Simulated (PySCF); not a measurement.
Isomers of C3H5FO2, one GFN2-xTB conformer each. Single-point energies are computed at PBE0/pcSseg-1 (PySCF, gas phase, no added dispersion term), electronic only.

Question: Rank them by PBE0/pcSseg-1 energy, lowest first (kcal/mol).
A. `[CH3:1][O:2][CH2:3][C:4](=[O:5])[F:6]` with C1–O2–C3–C4 71°, O2–C3–C4–O5 -4°
B. `[CH3:1][C:2](=[O:3])[O:4][CH2:5][F:6]` with C1–C2–O4–C5 180°, C2–O4–C5–F6 180°
C. `[CH3:1][C@H:2]([F:3])[C:4](=[O:5])[OH:6]` with C1–C2–C4–O5 -68°, C2–C4–O6–H 180°

Answer: C (0.0), B (4.7), A (17.2).

As drawn, the lowest has an O–H bond and a C(=O)–O unit, which the highest lacks. GFN2-xTB itself gives, in the same order: 0.8, 0.0, 15.2. GFN2-xTB puts CC(=O)OCF lowest instead; measured from each level's own lowest isomer, the values differ by up to 4.7 kcal/mol (CC(=O)OCF: 0.0 against 4.7).

Q: Which frontier levels, dipoles and rotational constants go with these structures?

A: 
```json
{"SMILES": "C[C@H](F)C(=O)O", "HOMO (eV, PBE0/pcSseg-1)": "-8.28", "LUMO (eV)": "-0.04", "dipole (D)": "0.57", "A, B, C (MHz)": "5190, 3206, 2285"}
{"SMILES": "CC(=O)OCF", "HOMO (eV, PBE0/pcSseg-1)": "-8.38", "LUMO (eV)": "0.02", "dipole (D)": "1.26", "A, B, C (MHz)": "9067, 2084, 1732"}
{"SMILES": "COCC(=O)F", "HOMO (eV, PBE0/pcSseg-1)": "-8.09", "LUMO (eV)": "-0.58", "dipole (D)": "2.51", "A, B, C (MHz)": "7698, 2319, 1958"}
```

Timing: 3 timed runs behind this (PBE0/pcSseg-1 NMR shielding; inputs of 11 atoms) took 7.6 to 25 s of wall time each, on one thread of Arm Neoverse V2 (where recorded). Some hosts were shared, so the times are rough.
